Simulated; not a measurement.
Eight cases of atomisation energy of first-row species (electronic energies, kJ/mol), geometries: B3LYP-D3(BJ)/def2-TZVP. Functionals by the program in def2-TZVPD; columns hold the difference against the high level (AFQMC by cisd_afqmc): A = CCSD(T)/CBS(aug-cc-pVTZ,aug-cc-pVQZ) + [CCSDT(Q) - CCSD(T)]/aug-cc-pVDZ + core + X2C; B = CCSD(T)/CBS(cc-pVTZ,cc-pVQZ) + [CCSDT(Q) - CCSD(T)]/cc-pVDZ + core + X2C; C = CCSD(T)/CBS(cc-pVTZ,cc-pVQZ) + [CCSDT(Q) - CCSD(T)]/cc-pVTZ + core + X2C; D = CCSD(T)/CBS(def2-TZVPP,def2-QZVPP) + [CCSDT(Q) - CCSD(T)]/def2-QZVPP + [FCI - CCSDT(Q)]/def2-SVP; E = CCSD(T)/CBS(def2-TZVPP,def2-QZVPP) + [CCSDT(Q) - CCSD(T)]/def2-TZVPP + [CCSDTQ - CCSDT(Q)]/def2-SVP. The cases were drawn at random from those of this class that have a high level and all functionals, leaving out states under which another spin lies or may lie. Left out are anions, K, Ca, elements past Kr, ionisation of Li, Na and Mg, pi-pi* triplets of linear molecules and other triplets made from a closed-shell parent. Runs that doubt their state, and full CI more than 15 mEh from coupled cluster, are set aside; a case stays where another high level and all functionals remain. AFQMC serves as high level only in triple zeta or larger, with a steady walk, a bar under 0.8 kcal/mol and agreement with other high levels or trials where they ran; where none ran, an unstable determinant or (outside 3d species) a high T1 diagnostic also bars it, so strongly correlated cases are thinned. No case was kept or dropped by the size of a functional's miss. Each difference is the functional minus the high level; affinities count positive where energy is released, gaps as the second state minus the first. Radicals and triplets start from unrestricted determinants; spin-orbit coupling is neglected. Cores are frozen in correlated methods. Rows without X2C or -DK are non-relativistic. CBS(X,Y): correlation extrapolated as X^-3, Hartree-Fock from the larger set. A bracket is a step between two methods taken in the basis named. The functionals are non-relativistic, so their misses hold any scalar relativity. '+ core + X2C': CCSD(T) terms for core correlation (cc-pwCVTZ) and scalar relativity (cc-pVTZ-DK). Full CI freezes restricted core orbitals, also for open shells; the composite that ends in it estimates full CI at the basis-set limit. For partners of very few electrons the exact lower level stands in for a higher one. The restricted determinant of Be ([Be], singlet) is unstable towards broken spin symmetry in at least one set run. The UHF reference of C2H3O ([CH2]C=O, doublet) is spin-contaminated (<S^2> up to 0.18 over the pure value in the sets run). The UHF reference of C2H4N ([CH]=NC, doublet) is spin-contaminated (<S^2> up to 0.07 over the pure value in the sets run). The spin of BeF ([Be][F], doublet) was assumed, and the state is the lowest solution found for it.

```csv
case,level,value
"C2H3O (SMILES C(=O)[CH2], doublet)",A,2409.7
BeF2 (SMILES [F][Be][F]),E,1280.0
B2H6 (SMILES B.B),C,2541.0
"BeF (SMILES [Be][F], doublet)",D,568.0
"C2H4N (SMILES N(=[CH])C, doublet)",B,2624.3
"H2BO3 (SMILES [O]B(O)O, doublet)",B,2532.4
"CF3 (SMILES [C](F)(F)F, doublet)",B,1446.4
C3H6O (SMILES CC(=O)C),B,4102.1
```

Problem. Predict the difference of PBE, CAM-B3LYP, B3LYP for each case and sum up.

Solution. 
| case | PBE | CAM-B3LYP | B3LYP |
|---|---|---|---|
| C2H3O (SMILES C(=O)[CH2], doublet) | 85.2 | 10.0 | -0.1 |
| BeF2 (SMILES [F][Be][F]) | 18.3 | 4.1 | -11.7 |
| B2H6 (SMILES B.B) | 1.8 | 21.1 | 6.1 |
| BeF (SMILES [Be][F], doublet) | 31.3 | 16.3 | 9.2 |
| C2H4N (SMILES N(=[CH])C, doublet) | 93.8 | 18.9 | 12.6 |
| H2BO3 (SMILES [O]B(O)O, doublet) | 57.2 | 4.5 | -26.5 |
| CF3 (SMILES [C](F)(F)F, doublet) | 107.6 | 16.8 | -13.1 |
| C3H6O (SMILES CC(=O)C) | 78.3 | -3.3 | -30.1 |
PBE: mean +59.2, mean absolute 59.2, median absolute 67.7, largest +107.6; CAM-B3LYP: mean +11.0, mean absolute 11.9, median absolute 13.1, largest +21.1; B3LYP: mean -6.7, mean absolute 13.7, median absolute 12.1, largest -30.1 kJ/mol. PBE lies above in 8 and below in 0 of the eight.
